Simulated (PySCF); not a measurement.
Isomers of C5H8. All species are isolated molecules in the gas phase. One relaxed conformer stands for each flexible species; it need not be the lowest. Strings in code marks are SMILES.

B3LYP has the VWN-RPA correlation part, as in Gaussian. 

A: `C[C@]12C[C@H]1C2`
B: `C=C=C(C)C`
C: `C(C)(C)C#C`
D: `C1(C)=C[C@@H]1C`
E: `C1(CC)C=C1` (C–C–C–C torsion 147°)
F: `C=C/C=C\C` (C–C–C–C torsion 180°)

### Question
Rank these by HOMO (lowest first), as PySCF with B3LYP-D3(BJ)/def2-TZVP gives it.

### Answer
C (-7.43 eV), E (-6.95 eV), B (-6.69 eV), D (-6.62 eV), A (-6.54 eV), F (-6.28 eV)
